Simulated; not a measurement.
Gas-phase electronic energies from the program, PBE0-D4/def2-TZVP geometries. CCSD(T)/CBS adds triple-zeta CCSD(T) − MP2 to the extrapolated MP2 energy (def2 sets, frozen cores). This one scheme is used for every species. One conformer a species, not always the lowest.

`N#CCC#N` + `OCF` → `N#CCOCF` + `C#N`  (substitution at a C–C bond)

```json
{"level": "SCS-MP2/def2-TZVPP", "ΔE (kJ/mol)": "57.0"}
{"level": "HF/CBS(def2)", "ΔE (kJ/mol)": "52.6"}
```

Task: What does CCSD(T)/CBS give? (An estimate is asked.)

Result: Computed: +55.4 kJ/mol. The listed levels differ from it by 1.6, -2.8 kJ/mol.

Largest T1 diagnostic among the species: 0.014.

CCSD(T)/CBS has its own doubt, a few kJ/mol and more with outer-core shells, so smaller differences from it don't rank the levels.

Wall-clock times of runs on species here: PBE0-D4/def2-TZVP vibrational analysis (3 runs), 3.6 to 45 s each. They ran on 2 to 4 threads of Arm Neoverse V1 (where recorded). Some shared hosts; development build.
